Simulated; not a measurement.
Born–Oppenheimer molecular dynamics of CHNS (4 atoms, charge 0, multiplicity 1). It goes on from the last frame of an earlier run, with new velocities.

All numbers below come from UKS PBE0-D4/def2-SVP.

- ensemble: NVT, Langevin thermostat
- time step: 0.5 fs
- steps asked: 166
- set temperature: 400 K
- friction: 0.001 /fs
- seed: 4111

First frame:

```xyz
4
Properties=species:S:1:pos:R:3
N 0.978 -0.289 1.437
C 0.360 -0.224 0.486
S -0.483 -0.426 -0.936
H -0.806 0.920 -1.172
```

(1) What does the run give?

(2) What happens to the structure?

(3) How do temperature and energy run in time?

## Answers

(1) The run went to its last step.

```json
{
  "steps done": "166",
  "time covered": "83 fs",
  "mean temperature over the second half": "291 K",
  "spread of the potential energy over the second half": "8.1 meV per atom",
  "mean potential energy of the second half above the start": "-1.7 meV per atom"
}
```

The mean temperature of the second half is 27 % below the set value. A run of 0.083 ps of so small a system gives no equilibrium averages.

(2) The same pairs are bonded in the first frame and the last. Pairs count as bonded within 1.25 times the sum of covalent radii (0.12 Å more for H–H). Another seed would give other details.

(3) 
```csv
time (fs),T (K),potential energy less start (eV)
0.0,300,0.000
6.5,359,-0.032
13.0,351,-0.015
19.5,290,0.013
26.0,294,0.010
32.5,312,0.005
39.0,194,0.055
45.5,216,0.056
52.0,200,0.053
58.5,265,0.019
65.0,248,0.007
71.5,343,-0.046
78.0,386,-0.072
```

The run took 3 min on 1 CPU thread of a shared host.
